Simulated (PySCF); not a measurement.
Isomers of C8H10O. The calculation used PySCF 2.14.0, PBE0-D3(BJ)/def2-SVP geometry optimisation, gas phase. One conformer each; no zero-point energy, no entropy. No frequencies were run at this level. Point groups hold within 0.08 Å.

Problem. Order them by energy at this level, lowest first, and give relative energies in kJ/mol.
A. `[CH3:1][C:2](=[O:3])[C@@H:4]1[CH:5]=[CH:6][CH:7]=[C:8]1[CH3:9]` with C1–C2–C4–C5 33°
B. `[CH3:1][CH2:2][O:3][c:4]1[cH:5][cH:6][cH:7][cH:8][cH:9]1` with C1–C2–O3–C4 180°, C2–O3–C4–C5 180°
C. `[CH:1]#[C:2][C@@H:3]([CH2:4][CH3:5])[C:6](=[O:7])[CH:8]=[CH2:9]` with C2–C3–C4–C5 -62°, C2–C3–C6–O7 -130°, C3–C6–C8–C9 177°
D. `[CH3:1][c:2]1[cH:3][cH:4][c:5]([OH:6])[c:7]([CH3:8])[cH:9]1` with C4–C5–O6–H 0°
E. `[CH3:1][CH:2]=[C:3]=[C:4]=[C:5]=[C:6]([CH3:7])[O:8][CH3:9]` with C5–C6–O8–C9 157°
F. `[CH3:1][O:2][c:3]1[cH:4][cH:5][c:6]([CH3:7])[cH:8][cH:9]1` with C1–O2–C3–C4 180°
G. `[CH3:1][O:2][CH2:3][c:4]1[cH:5][cH:6][cH:7][cH:8][cH:9]1` with C1–O2–C3–C4 70°, O2–C3–C4–C5 -142°
H. `[CH3:1][C@@H:2]([OH:3])[c:4]1[cH:5][cH:6][cH:7][cH:8][cH:9]1` with C1–C2–O3–H 65°, C1–C2–C4–C5 34°
I. `[CH3:1][O:2][c:3]1[cH:4][cH:5][cH:6][c:7]([CH3:8])[cH:9]1` with C1–O2–C3–C4 1°
J. `[CH:1]#[C:2][C@@H:3]1[CH2:4][CH2:5][CH2:6][C@@H:7]2[O:8][C@H:9]12` with C2–C3–C4–C5 -177°, C3–C4–C5–C6 64°, C4–C5–C6–C7 -41°, C5–C6–C7–O8 78°

Solution. D (0.0), H (36.3), B (50.2), I (52.2), F (54.3), G (81.4), A (117.5), J (306.7), C (315.6), E (434.4).

As drawn, the lowest has an aromatic ring and an O–H bond, which the highest lacks; the highest has cumulated double bonds and a C=C bond outside aromatic rings, which the lowest lacks. Neighbours about 10 kJ/mol apart or less (CCOc1ccccc1 and COc1cccc(C)c1; COc1cccc(C)c1 and COc1ccc(C)cc1; C#C[C@@H]1CCC[C@@H]2O[C@H]12 and C#C[C@@H](CC)C(=O)C=C) can change places with a better method, another conformer or zero-point energy.

```json
{"SMILES": "Cc1ccc(O)c(C)c1", "E (Eh)": "-385.39361", "E rel (kJ/mol)": "0.0", "dipole (D)": "1.02", "point group": "near Cs", "A, B, C (MHz)": "3026, 1303, 921.2"}
{"SMILES": "C[C@@H](O)c1ccccc1", "E (Eh)": "-385.37980", "E rel (kJ/mol)": "36.3", "dipole (D)": "1.36", "point group": "C1", "A, B, C (MHz)": "3458, 1184, 910.1"}
{"SMILES": "CCOc1ccccc1", "E (Eh)": "-385.37451", "E rel (kJ/mol)": "50.2", "dipole (D)": "1.39", "point group": "Cs", "A, B, C (MHz)": "4883, 925.4, 785.7"}
{"SMILES": "COc1cccc(C)c1", "E (Eh)": "-385.37375", "E rel (kJ/mol)": "52.2", "dipole (D)": "0.95", "point group": "–", "A, B, C (MHz)": "3542, 1125, 863.3"}
{"SMILES": "COc1ccc(C)cc1", "E (Eh)": "-385.37294", "E rel (kJ/mol)": "54.3", "dipole (D)": "1.21", "point group": "–", "A, B, C (MHz)": "4812, 985.3, 826.4"}
{"SMILES": "COCc1ccccc1", "E (Eh)": "-385.36262", "E rel (kJ/mol)": "81.4", "dipole (D)": "1.10", "point group": "C1", "A, B, C (MHz)": "3651, 1058, 939.9"}
{"SMILES": "CC(=O)[C@@H]1C=CC=C1C", "E (Eh)": "-385.34886", "E rel (kJ/mol)": "117.5", "dipole (D)": "2.20", "point group": "C1", "A, B, C (MHz)": "2327, 1592, 1159"}
{"SMILES": "C#C[C@@H]1CCC[C@@H]2O[C@H]12", "E (Eh)": "-385.27680", "E rel (kJ/mol)": "306.7", "dipole (D)": "2.15", "point group": "C1", "A, B, C (MHz)": "3150, 1342, 1049"}
{"SMILES": "C#C[C@@H](CC)C(=O)C=C", "E (Eh)": "-385.27341", "E rel (kJ/mol)": "315.6", "dipole (D)": "2.08", "point group": "C1", "A, B, C (MHz)": "2525, 1105, 822.6"}
{"SMILES": "CC=C=C=C=C(C)OC", "E (Eh)": "-385.22816", "E rel (kJ/mol)": "434.4", "dipole (D)": "2.18", "point group": "C1", "A, B, C (MHz)": "5465, 506.8, 483.7"}
```

Cost: 10 timed runs behind this (PBE0-D3(BJ)/def2-SVP geometry optimisation; inputs of 19 atoms) needed 67 s to 5.2 min of wall time each (median 2 min), on one thread of AMD EPYC 7B13 or Arm Neoverse V1 (where recorded). Some hosts were shared with other jobs, which can slow a run.
